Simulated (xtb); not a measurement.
**triplet [BN2H6]− at GFN2-xTB**

Wanted: energy and forces of triplet [BN2H6]−. 

The results are computed with xtb 6.7.1.

4 further runs of the same task are left out: 4 set aside as unsound or not needed.

**1. The molecule**

[BN2H6]− has 9 atoms, charge -1, and is taken as a triplet. SMILES of the parent species: `N[BH2-]N`. Geometry: relaxed at GFN2-xTB. This is one conformer, not always the lowest. That shape belongs to the parent species and isn't relaxed for this state.

Bond lengths: N1–B2 1.553 Å, B2–N3 1.553 Å, N1–H4 1.018 Å, N1–H5 1.018 Å, B2–H6 1.224 Å, B2–H7 1.290 Å, N3–H8 1.019 Å, N3–H9 1.018 Å. Some angles: N1–B2–N3 109.2°, N1–B2–H6 109.5°, N1–B2–H7 110.3°, N3–B2–H6 109.5°, N3–B2–H7 110.3°, B2–N1–H4 109.0°, B2–N1–H5 108.3°, B2–N3–H8 109.0°, B2–N3–H9 108.3°, H6–B2–H7 108.0°.

**2. Energy and gradient at GFN2-xTB**

struc.xyz reads:

```xyz
9

N     -0.99009000     0.62237000    -0.70967000
B      0.34022000     0.32656000     0.03584000
N      0.07113000    -0.69154000     1.17760000
H     -1.33237000    -0.23894000    -1.13186000
H     -0.78857000     1.24384000    -1.48994000
H      0.78289000     1.36465000     0.50965000
H      1.21689000    -0.14378000    -0.78462000
H     -0.25906000    -1.56569000     0.77208000
H      0.95897000    -0.91746000     1.62091000
```

Run with:

```
$ xtb struc.xyz -c -1 -u 2 --json --grad -P 1 > run.log
```

The log of the run:

```text
* xtb version 6.7.1
[...]
          :  # basis functions                  18          :
[...]
          :  # electrons                        20          :
[...]
          :  Hamiltonian                  GFN2-xTB          :
[...]
          :  net charge                         -1          :
          :  unpaired electrons                  2          :
[...]
   *** convergence criteria satisfied after 13 iterations ***
[...]
         ::                     SUMMARY                     ::
         :::::::::::::::::::::::::::::::::::::::::::::::::::::
         :: total energy              -9.911004578466 Eh    ::
         :: gradient norm              0.333931186844 Eh/a0 ::
         :: HOMO-LUMO gap              1.353879231669 eV    ::
         ::.................................................::
         :: SCC energy               -10.005864219532 Eh    ::
         :: -> isotropic ES            0.183048534513 Eh    ::
         :: -> anisotropic ES          0.003530873465 Eh    ::
         :: -> anisotropic XC          0.003001264304 Eh    ::
         :: -> dispersion             -0.004654522065 Eh    ::
         :: repulsion energy           0.094859641066 Eh    ::
         :: add. restraining           0.000000000000 Eh    ::
         :: total charge              -1.000000000000 e     ::
         :::::::::::::::::::::::::::::::::::::::::::::::::::::
[...]
        11        1.0000            0.2744151               7.4672 (HOMO)
        12                          0.3241693               8.8211 (LUMO)
[...]
     #   Z          covCN         q      C6AA      α(0)
     1   7 N        2.551    -0.435    31.402     8.322
     2   5 B        3.421     0.263    17.356     6.941
     3   7 N        2.551    -0.435    31.397     8.322
     4   1 H        0.860     0.021     2.730     2.588
     5   1 H        0.860    -0.016     3.381     2.881
     6   1 H        0.912    -0.238    14.195     5.893
     7   1 H        0.846    -0.163     8.488     4.566
     8   1 H        0.860     0.021     2.741     2.593
     9   1 H        0.860    -0.017     3.387     2.883
[...]
molecular dipole:
                 x           y           z       tot (Debye)
 q only:        0.127      -0.431      -0.374
   full:        0.435      -0.708      -0.741       2.830
molecular quadrupole (traceless):
[...]
          | TOTAL ENERGY               -9.911004578466 Eh   |
          | GRADIENT NORM               0.333931186844 Eh/α |
          | HOMO-LUMO GAP               1.353879231669 eV   |
           -------------------------------------------------
[...]
```

Standard error:

```text
normal termination of xtb
```

It took 0.025 s on 1 thread of Intel Xeon 6975P-C (Granite Rapids), shared host.

**3. What came out**

Level: GFN2-xTB.

| quantity | value |
| --- | --- |
| total energy | -9.91100 Eh |
| HOMO energy (partly filled) | 7.47 eV |
| LUMO energy | 8.82 eV |
| dispersion energy | -12.22 kJ/mol |
| largest force on an atom | 8.498 eV/Å |
| mean polarisability (D4 model) | 45.0 bohr³ |

Mulliken charges run from -0.44 on N1 to +0.26 on B2. The HOMO lies at positive energy, 7.47 eV: the electron is unbound at this level or held by a compact basis; values depend on the basis.
